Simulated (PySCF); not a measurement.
# U-r2SCAN/def2-TZVPPD run of SiH (SMILES [SiH])

What is the vertical doublet–quartet gap of SiH at U-r2SCAN/def2-TZVPPD? The job is set up through a Python script.

Program for the calculation: PySCF 2.14.0.

11 further runs of the same task are left out: 1 that didn't finish, 10 set aside as unsound or not needed. Runs told in other sessions of the task aren't counted.

### Step 1. The structure to begin with

SiH: 2 atoms, total charge 0, spin state doublet. As SMILES, `[SiH]`. Geometry: relaxed at GFN2-xTB.

Bond lengths: Si1–H2 1.517 Å.

### Step 2. The energy at U-r2SCAN/def2-TZVPPD

Input file calc.py:

```python
from pyscf import gto, dft

system = gto.M(
    atom=[
    ('Si', (0.000000, 0.000000, 0.000000)),
    ('H', (0.000000, 0.000000, 1.516560)),
],
    spin=1,
    verbose=4,
    charge=0,
    max_memory=1860,
    basis='def2-tzvppd',
)

mf = dft.UKS(system)
mf.xc = 'r2scan'
mf.conv_tol = 1e-10
mf.grids.level = 5
mf.kernel()
if not mf.converged:
    mf = mf.newton().run(mf.mo_coeff, mf.mo_occ)

etot = mf.e_tot
print('E(%s) = %.9f' % ('R2SCAN', etot))
```

Started as:

```bash
OMP_NUM_THREADS=1 python calc.py
```

What it wrote:

```text
PySCF version 2.14.0

[INPUT] num. atoms = 2
[INPUT] num. electrons = 15
[INPUT] charge = 0
[INPUT] spin (= nelec alpha-beta = 2S) = 1
[INPUT] symmetry False subgroup None
[INPUT] Mole.unit = angstrom
[INPUT] Symbol           X                Y                Z      unit          X                Y                Z       unit  Magmom
[INPUT]  1 Si     0.000000000000   0.000000000000   0.000000000000 AA    0.000000000000   0.000000000000   0.000000000000 Bohr   0.0
[INPUT]  2 H      0.000000000000   0.000000000000   1.516560000000 AA    0.000000000000   0.000000000000   2.865883051470 Bohr   0.0

nuclear repulsion = 4.88505628058237
number of shells = 23
number of NR pGTOs = 88
number of NR cGTOs = 65
basis = def2-tzvppd
ecp = {}

[... 35 lines left out ...]
[... the frontier-level lines of each cycle are left out ...]
[... 3 lines left out ...]
[... 46 lines left out ...]
converged SCF energy = -289.956340239806  <S^2> = 0.76108415  2S+1 = 2.0110536
E(R2SCAN) = -289.956340240
```

Wall time 11 s (1 thread of Arm Neoverse V2, shared host); peak memory 0.35 GiB.

### Step 3. The quartet at the same level

Input file input.py:

```python
from pyscf import gto, dft

mol = gto.M(
    atom='Si 0.000000 0.000000 0.000000; H 0.000000 0.000000 1.516560',
    spin=3,
    basis='def2-tzvppd',
    verbose=3,
    max_memory=1860,
)

mf = dft.UKS(mol)
mf.xc = 'r2scan'
mf.conv_tol = 1e-10
mf.grids.level = 5
mf.kernel()
if not mf.converged:
    mf = mf.newton().run(mf.mo_coeff, mf.mo_occ)

etot = mf.e_tot
print('E(%s) = %.9f' % ('R2SCAN', etot))
```

Started as:

```bash
OMP_NUM_THREADS=1 python input.py
```

What it wrote:

```text
WARN: HOMO -0.138195404559832 >= LUMO -0.262391788606141

WARN: HOMO -0.203771699402821 >= LUMO -0.216365400987202

WARN: HOMO -0.191260742607983 >= LUMO -0.196865178817559

converged SCF energy = -289.90568455556  <S^2> = 3.7516002  2S+1 = 4.0008
E(R2SCAN) = -289.905684556
```

Run time: 9.9 s. Hardware: 1 thread of Arm Neoverse V2, shared host; peak memory 0.35 GiB.

### Step 4. What came out

At U-r2SCAN/def2-TZVPPD:

| quantity | value |
| --- | --- |
| doublet: total energy | -289.95634 Eh |
| doublet: dipole moment | 0.18 D |
| doublet: HOMO energy (highest over α and β) | -4.84 eV |
| doublet: LUMO energy (lowest over α and β) | -3.99 eV |
| doublet: ⟨S²⟩ | 0.761 |
| quartet: total energy | -289.90568 Eh |
| quartet: dipole moment | 0.09 D |
| quartet: HOMO energy (highest over α and β) | -5.21 eV |
| quartet: LUMO energy (lowest over α and β) | -5.12 eV |
| quartet: ⟨S²⟩ | 3.752 |
| vertical energy of the quartet above the doublet | 1.378 eV |

**Reading.** At this shape the quartet lies 1.38 eV (32 kcal/mol) above the doublet.
